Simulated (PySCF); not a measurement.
Gas-phase reaction: 2 AlH₃.NH₃ + 2 C₄H₆ (cyclic) → 2 Al(CH₃)₂NH₂ + C₄H₈ (cyclic)

Computed with PySCF and rigid-rotor harmonic-oscillator thermochemistry at 1 bar. † marks an energy on the PBE0/def2-TZVP geometry and frequencies; other levels use their own. CCSD(T) freezes the core. 6-31G* has spherical d functions here. All species are closed-shell singlets. B3LYP is the form with VWN-RPA correlation. Adducts (AlH₃.NH₃) have no counterpoise correction, and HF, PBE, BLYP, B3LYP and PBE0 lack dispersion. AlH₃.NH₃, Al(CH₃)₂NH₂: computed as isolated molecules; such fragments, hydroxides, amides, oligomers or adducts are transient or little studied in the gas. CCSD(T) isn't extrapolated to the basis-set limit.

```tsv
level	ΔH°(298 K), kJ
B3LYP/def2-TZVP†	?
BLYP/def2-TZVP†	-479
CCSD(T)/def2-SVP†	-425
HF/6-31G*	?
PBE/def2-SVP	-448
PBE/def2-TZVP†	?
PBE0/def2-SVP†	-469
PBE0/def2-TZVP	-504
r2SCAN/def2-TZVP†	-522
ωB97M-V/def2-TZVP†	?
ωB97X-V/def2-TZVP†	-502
```

Task: What belongs in the gaps?

Result: 
- B3LYP/def2-TZVP†, ΔH°(298 K), kJ: -493
- HF/6-31G*, ΔH°(298 K), kJ: -438
- PBE/def2-TZVP†, ΔH°(298 K), kJ: -492
- ωB97M-V/def2-TZVP†, ΔH°(298 K), kJ: -507
